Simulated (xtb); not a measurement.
**C4H8F2 (SMILES C[C@H](F)[C@@H](C)F): GFN2-xTB**

We compute an optimisation with harmonic vibrations of C4H8F2. 

The calculation is run with xtb 6.7.1.

7 further runs of the same task are left out: 7 set aside as unsound or not needed.

### Step 1. The structure to begin with

C4H8F2 has 14 atoms, charge 0, and is taken as a singlet. As SMILES, `C[C@H](F)[C@@H](C)F`. Geometry: relaxed at GFN2-xTB. This is one conformer, not always the lowest. The run starts from this shape.

Bond lengths: C1–C2 1.519 Å, C2–F3 1.384 Å, C2–C4 1.536 Å, C4–C5 1.521 Å, C4–F6 1.382 Å, C1–H7 1.086 Å, C1–H8 1.088 Å, C1–H9 1.087 Å, C2–H10 1.098 Å, C4–H11 1.098 Å, C5–H12 1.087 Å, C5–H13 1.087 Å, C5–H14 1.086 Å. Some angles: C1–C2–F3 108.9°, C1–C2–C4 113.7°, F3–C2–C4 108.6°, C2–C4–C5 112.7°, C2–C4–F6 109.8°, C5–C4–F6 108.6°, C1–C2–H10 111.4°, F3–C2–H10 105.2°, C4–C2–H10 108.6°, C2–C1–H7 110.0°.

### Step 2. An optimisation with harmonic vibrations at GFN2-xTB

input.inp reads:

```
$chrg 0
$spin 0
$end
```

start.xyz reads:

```xyz
14

C     -1.10987     1.24939    -0.34661
C     -0.91418    -0.24129    -0.12677
F     -2.01684    -0.74491     0.54156
C      0.34761    -0.58711     0.67841
C      1.60124    -0.62225    -0.18233
F      0.52933     0.34093     1.68559
H     -0.29253     1.64784    -0.94088
H     -1.13941     1.76143     0.61235
H     -2.04845     1.42038    -0.86827
H     -0.88148    -0.78518    -1.08015
H      0.19193    -1.54829     1.18593
H      2.46838    -0.78680     0.45193
H      1.72999     0.32301    -0.70319
H      1.53428    -1.42714    -0.90758
```

Run with:

```console
xtb start.xyz --gfn 2 -I input.inp --ohess vtight | tee out.txt
```

Output:

```text
* xtb version 6.7.1
[...]
          :  # basis functions                  32          :
[...]
          :  # electrons                        38          :
[...]
          :  Hamiltonian                  GFN2-xTB          :
[...]
          :  net charge                          0          :
          :  unpaired electrons                  0          :
[...]
   *** convergence criteria satisfied after 9 iterations ***
[...]
   *** GEOMETRY OPTIMIZATION CONVERGED AFTER 6 ITERATIONS ***
[...]
   *** convergence criteria satisfied after 3 iterations ***
[...]
         ::                     SUMMARY                     ::
         :::::::::::::::::::::::::::::::::::::::::::::::::::::
         :: total energy             -22.114374138301 Eh    ::
         :: gradient norm              0.000035596473 Eh/a0 ::
         :: HOMO-LUMO gap             12.163178179985 eV    ::
         ::.................................................::
         :: SCC energy               -22.306310395056 Eh    ::
         :: -> isotropic ES            0.030840102213 Eh    ::
         :: -> anisotropic ES          0.001456151827 Eh    ::
         :: -> anisotropic XC         -0.002814943393 Eh    ::
         :: -> dispersion             -0.006836441477 Eh    ::
         :: repulsion energy           0.191936256756 Eh    ::
         :: add. restraining           0.000000000000 Eh    ::
         :: total charge              -0.000000000000 e     ::
         :::::::::::::::::::::::::::::::::::::::::::::::::::::
[...]
        19        2.0000           -0.4405604             -11.9883 (HOMO)
        20                          0.0064282               0.1749 (LUMO)
[...]
     #   Z          covCN         q      C6AA      α(0)
     1   6 C        3.753    -0.114    22.740     6.800
     2   6 C        3.658     0.139    18.589     6.188
     3   9 F        0.785    -0.258    11.851     4.066
     4   6 C        3.658     0.137    18.626     6.194
     5   6 C        3.754    -0.123    22.914     6.826
     6   9 F        0.785    -0.252    11.791     4.056
     7   1 H        0.925     0.052     2.300     2.372
     8   1 H        0.925     0.076     2.024     2.225
     9   1 H        0.925     0.059     2.206     2.323
    10   1 H        0.923     0.046     2.372     2.409
    11   1 H        0.923     0.061     2.187     2.312
    12   1 H        0.925     0.067     2.113     2.273
    13   1 H        0.925     0.059     2.212     2.326
    14   1 H        0.925     0.051     2.311     2.377
[...]
molecular dipole:
                 x           y           z       tot (Debye)
 q only:        0.623      -0.018      -0.971
   full:        0.678      -0.118      -1.103       3.304
molecular quadrupole (traceless):
[...]
          | TOTAL ENERGY              -22.114374138301 Eh   |
          | TOTAL ENTHALPY            -21.992211888428 Eh   |
          | TOTAL FREE ENERGY         -22.031567797208 Eh   |
          | GRADIENT NORM               0.000035590044 Eh/α |
[...]
```

Standard error:

```text
normal termination of xtb
```

It also wrote xtbopt.xyz:

```text
14
 energy: -22.114374138301 gnorm: 0.000035596473 xtb: 6.7.1
C           -1.11285128138942        1.24855152576063       -0.34648257501366
C           -0.91307412314394       -0.24127872122989       -0.12685263849841
F           -2.01418527846435       -0.74917033182595        0.54048047363487
C            0.34936456941556       -0.58321725627018        0.67941280062556
C            1.60175111597628       -0.62451491836771       -0.18237996225576
F            0.53355156123133        0.35102067765302        1.68025249410803
H           -0.29322226633046        1.65107218715232       -0.93387865427972
H           -1.15125022844603        1.75950945535671        0.61220986221418
H           -2.04798224938903        1.41661369918565       -0.87404621526343
H           -0.87835407606550       -0.78451873240494       -1.08052617824332
H            0.19288528883856       -1.54104330366197        1.19286268345804
H            2.46774243426419       -0.80786876578072        0.44846668964155
H            1.74171162132403        0.32503747273079       -0.69258731861624
H            1.52391291219624       -1.42018298831521       -0.91694146152915
```

Wall time 0.42 s (1 thread of Intel Xeon Platinum 8488C (Sapphire Rapids), shared host).

### Step 3. Results

At GFN2-xTB:

```
                      quantity          value
       total energy at the end   -22.11437 Eh
                 dipole moment         3.30 D
                   HOMO energy      -11.99 eV
                   LUMO energy        0.17 eV
                 HOMO–LUMO gap       12.16 eV
             dispersion energy  -17.95 kJ/mol
mean polarisability (D4 model)     52.7 bohr³
    lowest harmonic wavenumber        52 cm⁻¹
   highest harmonic wavenumber      3060 cm⁻¹
             zero-point energy   299.2 kJ/mol
```

In words: At the final geometry: Bond lengths: C1–C2 1.519 Å, C2–F3 1.384 Å, C2–C4 1.536 Å, C4–C5 1.521 Å, C4–F6 1.381 Å, C1–H7 1.086 Å, C1–H8 1.087 Å, C1–H9 1.087 Å, C2–H10 1.098 Å, C4–H11 1.098 Å, C5–H12 1.087 Å, C5–H13 1.087 Å, C5–H14 1.086 Å. Some angles: C1–C2–F3 109.0°, C1–C2–C4 113.7°, F3–C2–C4 108.6°, C2–C4–C5 112.7°, C2–C4–F6 109.8°, C5–C4–F6 108.6°, C1–C2–H10 111.3°, F3–C2–H10 105.2°, C4–C2–H10 108.6°, C2–C1–H7 110.0°. All 36 modes are real, so the shape is a minimum at this level.
